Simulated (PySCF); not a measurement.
Homolysis of single bonds, series B CH3-SiH3. Gas-phase values, no solvent. Strings in code marks are SMILES.

The numbers are results of ωB97X-D3(BJ)/def2-TZVP // B3LYP-D3(BJ)/def2-TZVP (PySCF 2.14.0), not measurements. 

| species | dipole moment (D) |
|---|---|
| whole molecule (`CB(C)C`) | 0.08 |
| radical fragment (`[B](C)C`) | 1.12 |
| radical fragment (`[CH3]`) | (withheld) |
| whole molecule (`CB(C)[SiH3]`) | 1.33 |
| radical fragment (`C[B][SiH3]`) | 1.53 |
| radical fragment (`[SiH3]`) | 0.03 |
| whole molecule (`CB([SiH3])[SiH3]`) | 1.30 |
| whole molecule (`[SiH3]B([SiH3])[SiH3]`) | (withheld) |

What belongs in the gaps?


- radical fragment (`[CH3]`), dipole moment (D): 0.00
- whole molecule (`[SiH3]B([SiH3])[SiH3]`), dipole moment (D): 0.12
